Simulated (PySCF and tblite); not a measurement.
4 constitutional isomers of C4H5N:

| isomer | SMILES |
| --- | --- |
| A | [C-:1]#[N+:2][CH:3]1[CH2:4][CH2:5]1 |
| B | [CH3:1]/[CH:2]=[CH:3]\[C:4]#[N:5] |
| C | [N:1]#[C:2][CH:3]1[CH2:4][CH2:5]1 |
| D | [CH:1]#[C:2][C@@H:3]1[CH2:4][NH:5]1 |

Each isomer is a Boltzmann average at 298.15 K over at most 6 conformers: GFN2-xTB geometries, energies PBE0/def2-TZVP (IEF-PCM, chloroform) (D3(BJ) added where defined), GIAO shieldings PBE0/pcSseg-1 (IEF-PCM, chloroform), GFN2-xTB thermal terms. Programs: PySCF with density fitting and tblite.

Task: What shifts does each isomer give (ppm; of two unlike H on one atom, a is the less shielded)?

Result: 
A: ¹H (against TMS): 2.81 (H3, 1H), 1.12 (H4a/H5a, 2H), 1.07 (H4b/H5b, 2H). ¹³C (against TMS): 172.5 (C1), 20.8 (C3), 13.3 (C4/C5). ¹⁵N (against NH3): 209.8 (N2).

B: ¹H (against TMS): 7.27 (H2, 1H), 5.56 (H3, 1H), 2.36 (H1, 3H). ¹³C (against TMS): 168.5 (C2), 124.6 (C4), 104.1 (C3), 23.3 (C1). ¹⁵N (against NH3): 309.5 (N5).

C: ¹H (against TMS): 1.40 (H3, 1H), 1.13 (H4a/H5a, 2H), 1.07 (H4b/H5b, 2H). ¹³C (against TMS): 131.8 (C2), 11.0 (C4/C5), -2.7 (C3). ¹⁵N (against NH3): 274.5 (N1).

D: ¹H (against TMS): 2.32 (H3, 1H), 2.04 (H4a, 1H), 1.94 (H4b, 1H), 1.66 (H1, 1H). ¹³C (against TMS): 92.4 (C2), 74.3 (C1), 30.4 (C4), 18.4 (C3). ¹⁵N (against NH3): 39.6 (N5). H not on carbon is left out.

Unscaled ¹⁵N shifts at such levels can be off by tens of ppm; differences between conformers or isomers are more reliable. Shifts are unscaled: against experiment ¹³C can be off by 15 ppm or more and ¹H by 0.8 ppm.


¹⁵N shifts are against a computed isolated NH3 molecule, about 20 ppm from the liquid.

The run behind this (10 atoms in its input) took 2.2 min of wall time on one thread of Arm Neoverse N1, with a peak memory of 0.75 GiB. The host was shared with other jobs.
